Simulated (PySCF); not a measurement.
Symmetry of computed structures. The calculation used PySCF, PBE0-D3(BJ)/def2-SVP geometry optimisation, gas phase. The symmetry is that of the one conformer found, every atom within 0.08 Å of its image; none is proved a minimum here. The geometries of the anions come from a basis without diffuse functions.

(1) What symmetry has `[CH3:1][C+:2]1[CH2:3][CH2:4][CH2:5][CH2:6][C@H:7]1[F:8]` (charge +1) with C1–C2–C3–C4 109°, C2–C3–C4–C5 58°, C3–C4–C5–C6 -57°, C4–C5–C6–C7 55°?

(2) Point group, rotor type and polarity of `[CH3:1][CH2:2][CH2:3][C@@H:4]1[CH2:5][CH2:6][CH2:7][AlH:8]1` with C1–C2–C3–C4 179°, C2–C3–C4–C5 -178°, C3–C4–C5–C6 -171°, C4–C5–C6–C7 53°, C5–C6–C7–Al8 -35°, C6–C7–Al8–C4 11°?

(3) Point group, rotor type and polarity of `[Br][Rb]`?

(4) What symmetry has `O=CC#CC(=O)[O-]`?

(5) Point group, rotor type and polarity of `[CH3:1][CH:2]([CH3:3])[N+:4](=[O:5])[O-:6]` with C1–C2–N4–O5 -119°?

(6) What symmetry has phenyl, `[c]1ccccc1`?

(7) What symmetry has `[CH3:1][Si:2]([CH3:3])([CH3:4])[Si:5]([CH3:6])([CH3:7])[Cl:8]`?

(8) Cu(SMe2)(SH), `C[S](C)->[Cu][SH]`: symmetry, top, dipole?

(9) `[F:1][CH2:2][C:3]([F:4])([F:5])[Cl:6]` with F1–C2–C3–F4 -60°: symmetry, top, dipole?

Answers

(1) C1; asymmetric top; symmetry number 1; this conformer is chiral (no improper operation); dipole about the centre of mass 3.02 D; A, B, C = 2846, 1964, 1329 MHz.

(2) C1; near-prolate asymmetric top; symmetry number 1; this conformer is chiral (no improper operation); dipole 0.17 D; A, B, C = 3692, 831.0, 712.9 MHz.

(3) C∞v; linear; symmetry number 1; dipole 11.01 D, along the axis.

(4) Cs; near-prolate asymmetric top; symmetry number 1; 2 operations, which sort the 8 atoms into 7 sets; dipole about the centre of mass 4.52 D.

(5) Cs; asymmetric top; symmetry number 1; 2 operations, which sort the 13 atoms into 9 sets; dipole 3.68 D; A, B, C = 5192, 2934, 2735 MHz.

(6) C2v; asymmetric top; symmetry number 2; 4 operations, which sort the 11 atoms into 7 sets; dipole 0.85 D, along b, the twofold axis; A, B, C = 6284, 5605, 2963 MHz.

(7) Cs; asymmetric top; symmetry number 1; 2 operations, which sort the 23 atoms into 14 sets; dipole 2.27 D, in the ab plane, which is the mirror; heavy atoms equivalent by symmetry: C1/C4, C6/C7.

(8) Cs; near-prolate asymmetric top; symmetry number 1; 2 operations, which sort the 12 atoms into 8 sets; dipole 7.64 D, in the ac plane, which is the mirror; A, B, C = 5718, 974.9, 902.9 MHz.

(9) Cs; near-prolate asymmetric top; symmetry number 1; 2 operations, which sort the 8 atoms into 6 sets; dipole 1.83 D, in the ab plane, which is the mirror; A, B, C = 4634, 2009, 1876 MHz; heavy atoms equivalent by symmetry: F4/F5.

Run times: 9 timed runs behind this (PBE0-D3(BJ)/def2-SVP geometry optimisation; inputs of 2 to 23 atoms) took 9.3 s to 3.2 min of wall time each (median 70 s), on one thread of various Arm Neoverse processors (where recorded). Some hosts were shared with other jobs, which can slow a run.
